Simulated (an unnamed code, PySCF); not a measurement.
System: H₂Si, triplet (an excited state: the ground state is a singlet): symmetric bend, bond length relaxed. Scanned: H-Si-H angle. Other coordinates (Si-H bond length) were minimised at PBE0/def2-TZVP.

UKS-PBE/aug-cc-pVQZ = unrestricted PBE/aug-cc-pVQZ (unnamed code); CAM-B3LYP = unrestricted CAM-B3LYP/def2-TZVP in PySCF; CCSD(T)/aug-cc-pVQZ = unnamed code with CCSD(T) on UHF/aug-cc-pVQZ, frozen core.

Energies relative to the lowest point of each profile, in mEh; the last columns give the difference from CCSD(T):

```csv
a / °,UKS-PBE/aug-cc-pVQZ,CAM-B3LYP,CCSD(T)/aug-cc-pVQZ,UKS-PBE/aug-cc-pVQZ − CCSD(T)/aug-cc-pVQZ,CAM-B3LYP − CCSD(T)/aug-cc-pVQZ
180,31.9,39.4,38.5,-6.6,1.0
169.60,28.6,34.6,33.6,-5.0,1.0
161.60,22.8,26.8,26.1,-3.3,0.7
153.60,16.2,18.7,18.3,-2.1,0.5
145.60,10.0,11.5,11.3,-1.3,0.2
137.60,5.1,5.8,5.7,-0.7,0.1
129.60,1.6,1.9,1.9,-0.3,0.0
121.60,0.0,0.0,0.0,0.0,0.0
113.60,0.3,0.2,0.2,0.1,0.0
105.60,2.9,2.9,2.8,0.1,0.1
97.60,7.8,8.1,7.8,0.0,0.3
89.60,15.4,16.2,15.6,-0.2,0.5
81.60,25.9,27.4,26.5,-0.6,1.0
73.60,—,42.3,40.7,—,1.6
65.60,—,61.0,58.4,—,2.6
```

UKS-PBE/aug-cc-pVQZ is furthest from CCSD(T)/aug-cc-pVQZ at 180 (-6.6 mEh, below); its mean absolute difference over the points is 1.6 mEh.

CAM-B3LYP is furthest from CCSD(T)/aug-cc-pVQZ at 65.60 (2.6 mEh, above); its mean absolute difference over the points is 0.6 mEh.

A dash means that the run gave no value there, or that the column was ended at a point which the program doubted or which failed a test of continuity chosen for this set; such a test can also cut sound points.

The scan ran from 180.0 to 60.0; beyond the range shown the relaxed coordinates jump or full CI changes its symmetry label.
